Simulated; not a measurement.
**[AlH4]− (SMILES [H][Al-]([H])([H])[H]): levels of theory compared**

Wanted: a comparison of 6 runs (UHF/6-31G, B2PLYP/3-21G, B2PLYP/6-31G, PBE/3-21G, wB97M-V/3-21G, CCSDT(Q)/3-21G) of [AlH4]−. 

The results are computed with an electronic-structure code.

6 further runs of the same task are left out: 6 that didn't finish.

## (1) The system as given

The species is [AlH4]− (5 atoms), meant as a singlet with charge -1. SMILES: `[H][Al-]([H])([H])[H]`. The H2–Al1 distance was set to 3.255 Å, away from the relaxed value. At this shape a bond of the SMILES string is far longer than usual.

Bond lengths: Al1–H3 1.628 Å, Al1–H4 1.628 Å, Al1–H5 1.628 Å. Angles: H3–Al1–H4 109.3°, H3–Al1–H5 109.5°, H4–Al1–H5 109.6°.

## (2) A single-point energy at UHF/6-31G (run 1)

Contents of in.yaml:

```yaml
crystal:
  periodic: [false, false, false]
  atoms:
    - {symbol: Al, position_ang: [-0.015760, 0.017160, -1.627100]}
    - {symbol: H, position_ang: [0.012860, -0.019320, 1.627070]}
    - {symbol: H, position_ang: [1.515730, 0.031240, -2.179970]}
    - {symbol: H, position_ang: [-0.788220, 1.352360, -2.147230]}
    - {symbol: H, position_ang: [-0.781850, -1.308480, -2.181140]}
basis:
  gaussian: {orbitals: 6-31G}
total_charge: -1
magnetization: {spin_polarized: true, initial_magnetization: 0}
hamiltonian: {xc: hf}
accuracy: high
```

On the command line:

```
$ dft run in.yaml --threads 1 --pin off --max-ram 2610MiB --events-out events.jsonl --progress --plain --runs-dir runs
```

What it wrote:

```text
Warning: RAYON_NUM_THREADS=1 ignored (pool sized by the plan → 1); use --threads N
Functional definition: HF
  name "HF"
  exchange = exact_x
  correlation = 0
473 factors; integrals over basis functions are off by at most 3.8e-9 eV
mean field evaluation 1: about -6640.6920 eV, gradient 8.2e0 eV
mean field evaluation 2: about -6640.6936 eV, gradient 8.2e0 eV
mean field evaluation 4: about -6641.8395 eV, gradient 4.2e-1 eV
mean field evaluation 8: about -6641.8417 eV, gradient 2.3e-4 eV
mean field evaluation 16: about -6642.1353 eV, gradient 2.2e-1 eV
mean field evaluation 32: about -6642.1333 eV, gradient 1.9e-1 eV
mean field -6642.13596830 eV, -244.0939946334 hartree, gradient 2.7e-8 eV, S^2 0.613758; 2 other end points of the search recorded, 0 dependent functions left out
reference -6642.13596830 eV, -244.0939946334 hartree; 9, 9 occupied and 12, 12 virtual orbitals, 473 factors
Total energy: -6642.13596830 eV, -244.0939946334 hartree
```

Wall time 0.26 s (1 thread of Arm Neoverse V1, shared host).

## (3) A single-point energy at B2PLYP/3-21G (run 2)

in.yaml: that of step 2 with these lines changed.

```diff
@@ -9,6 +9,9 @@
 basis:
-  gaussian: {orbitals: 6-31G}
+  gaussian:
+    orbitals: 3-21G.json
 total_charge: -1
-magnetization: {spin_polarized: true, initial_magnetization: 0}
-hamiltonian: {xc: hf}
+hamiltonian:
+  xc: {name: B2PLYP}
+correlation:
+  frozen_orbitals: {Al: 5, H: 0}
 accuracy: high
```

The basis set 3-21G is read from a file made from the Basis Set Exchange's data (not shown).

On the command line:

```
$ dft run in.yaml --threads 1 --pin off --max-ram 2610MiB --events-out events.jsonl --progress --plain --runs-dir runs
```

What it wrote:

```text
Warning: RAYON_NUM_THREADS=1 ignored (pool sized by the plan → 1); use --threads N
Functional definition: B2PLYP
  name "B2PLYP"
  parameter a = 0.53
  parameter c = 0.27
  exchange = (1 - a)*b88_x + a*exact_x
  correlation = (1 - c)*lyp_c + c*(mp2_os + mp2_ss)
411 factors; integrals over basis functions are off by at most 3.4e-9 eV
mean field evaluation 1: about -6616.5198 eV, gradient 1.2e1 eV
mean field evaluation 2: about -6616.5197 eV, gradient 1.2e1 eV
mean field evaluation 4: about -6617.8783 eV, gradient 1.1e0 eV
mean field evaluation 8: about -6617.8878 eV, gradient 3.4e-3 eV
mean field evaluation 16: about -6617.8878 eV, gradient 3.4e-8 eV
mean field -6617.88780179 eV, -243.2028909502 hartree, gradient 3.4e-8 eV, S^2 0.000000; 0 other end points of the search recorded, 0 dependent functions left out; unrestricted orbitals would lower it
5 core orbitals not correlated: weight in the atoms' cores, before any rotation towards them, 1.000 or more for the frozen orbitals, at most 0.000 for the correlated occupied ones
reference -6617.88782724 eV, -243.2028918855 hartree; 4, 4 occupied and 12, 12 virtual orbitals, 411 factors
second order -2.39336142 eV of doubles, -0.00000000 eV of singles
Total energy: -6618.53403482 eV, -243.2266395762 hartree
```

It took 1.2 s on 1 thread of Arm Neoverse V1, shared host; peak memory 0.093 GiB.

Runs 3 to 5 aren't shown in full; the table further down has their settings and results.

## (4) A single-point energy at CCSDT(Q)/3-21G (run 6)

Contents of run.yaml:

```yaml
crystal:
  periodic: [false, false, false]
  atoms:
    - {symbol: Al, position_ang: [-0.015760, 0.017160, -1.627100]}
    - {symbol: H, position_ang: [0.012860, -0.019320, 1.627070]}
    - {symbol: H, position_ang: [1.515730, 0.031240, -2.179970]}
    - {symbol: H, position_ang: [-0.788220, 1.352360, -2.147230]}
    - {symbol: H, position_ang: [-0.781850, -1.308480, -2.181140]}
basis:
  gaussian: {orbitals: 3-21G.json}
total_charge: -1
correlation: {method: ccsdt_q, frozen_orbitals: {Al: 5, H: 0}}
accuracy: high
scf: {omitted_lower_state_checks: [cluster_reference, increment]}
```

The basis set 3-21G is read from a file made from the Basis Set Exchange's data (not shown).

On the command line:

```
$ dft run run.yaml --threads 1 --pin off --max-ram 2610MiB --events-out events.jsonl --progress --plain --runs-dir runs
```

What it wrote:

```text
Warning: RAYON_NUM_THREADS=1 ignored (pool sized by the plan → 1); use --threads N
[... 4 set-up lines as earlier in the session ...]
these checks for a lower state are left out or cut short: cluster_reference, increment
411 factors; integrals over basis functions are off by at most 3.4e-9 eV
mean field evaluation 1: about -6604.8743 eV, gradient 1.2e1 eV
mean field evaluation 2: about -6604.8751 eV, gradient 1.2e1 eV
mean field evaluation 4: about -6606.0627 eV, gradient 6.4e-1 eV
mean field evaluation 8: about -6606.0653 eV, gradient 5.1e-4 eV
mean field -6606.06530902 eV, -242.7684223548 hartree, gradient 5.0e-8 eV, S^2 0.000000; 0 other end points of the search recorded, 0 dependent functions left out; unrestricted orbitals would lower it
5 core orbitals not correlated: weight in the atoms' cores, before any rotation towards them, 1.000 or more for the frozen orbitals, at most 0.000 for the correlated occupied ones
reference -6606.06530902 eV, -242.7684223548 hartree; 4, 4 occupied and 12, 12 virtual orbitals, 411 factors
second order -1.66597648 eV of doubles, -0.00000000 eV of singles
cycle   1  -2.13388601 eV  change   -4.7e-1 eV  update   1.0e-1
cycle   2  -2.56222007 eV  change   -4.3e-1 eV  update   6.5e-2
cycle   3  -2.68710165 eV  change   -1.2e-1 eV  update   3.3e-2
cycle   4  -2.66817836 eV  change    1.9e-2 eV  update   1.2e-2
cycle   5  -2.67601596 eV  change   -7.8e-3 eV  update   3.6e-3
cycle   6  -2.67422024 eV  change    1.8e-3 eV  update   9.8e-4
cycle   7  -2.67408734 eV  change    1.3e-4 eV  update   2.8e-4
cycle   8  -2.67432044 eV  change   -2.3e-4 eV  update   1.0e-4
cycle   9  -2.67432239 eV  change   -1.9e-6 eV  update   3.4e-5
cycle  10  -2.67428868 eV  change    3.4e-5 eV  update   1.2e-5
cycle  11  -2.67429302 eV  change   -4.3e-6 eV  update   4.6e-6
cycle  12  -2.67429433 eV  change   -1.3e-6 eV  update   1.6e-6
cycle  13  -2.67429507 eV  change   -7.4e-7 eV  update   4.9e-7
cycle  14  -2.67429478 eV  change    2.9e-7 eV  update   2.0e-7
cycle  15  -2.67429492 eV  change   -1.4e-7 eV  update   1.0e-7
cycle  16  -2.67429486 eV  change    5.7e-8 eV  update   4.5e-8
cycle  17  -2.67429410 eV  change    7.6e-7 eV  update   3.0e-7
cycle  18  -2.67429333 eV  change    7.7e-7 eV  update   1.9e-7
cycle  19  -2.67429320 eV  change    1.3e-7 eV  update   5.5e-8
cycle  20  -2.67429318 eV  change    2.0e-8 eV  update   1.5e-8
cycle  21  -2.67429316 eV  change    2.4e-8 eV  update   8.4e-9
cycle  22  -2.67429316 eV  change    2.7e-9 eV  update   2.0e-9
cycle  23  -2.67429316 eV  change   -5.4e-9 eV  update   1.4e-9
cycle  24  -2.67429316 eV  change   -1.2e-9 eV  update  3.5e-10
cycle  25  -2.67429316 eV  change   5.5e-10 eV  update  2.1e-10
perturbative correction -0.00103213 eV, -0.0000379300 hartree
Total energy: -6608.74063432 eV, -242.8667387458 hartree
Checks for a lower state left out: cluster_reference, increment
```

Wall time 0.4 s (1 thread of Arm Neoverse V1, shared host).

## (5) All runs side by side

```tsv
run	level	frozen core orbitals	energy (Eh)	wall time
1	UHF/6-31G	–	-244.093995	0.26 s
2	B2PLYP/3-21G	5	-243.226640	1.2 s
3	B2PLYP/6-31G	5	-244.551241	1.4 s
4	PBE/3-21G	–	-243.226827	0.93 s
5	wB97M-V/3-21G	–	-243.332387	12 s
6	CCSDT(Q)/3-21G	5	-242.866739	0.4 s
```

## (6) Outcome

| quantity | value |
| --- | --- |
| run 6: total energy | -242.86674 Eh |
| run 6: correlation energy (5 core orbitals frozen) | -98.3 mEh |
| run 6: T1 diagnostic | 0.055 |

What this shows: Totals of different functionals can't be ranked against each other. In runs 2, 3, 6 the log says that unrestricted orbitals would lower the reference, so the values rest on an unstable closed-shell determinant (other closed-shell runs at this shape may share the fault). Spin contamination of the reference: run 1 ⟨S²⟩ = 0.61. Where it is this large, the reference is a mixture of spin states, and values that rest on it are in doubt. All runs together took 17 s, the longest 12 s.
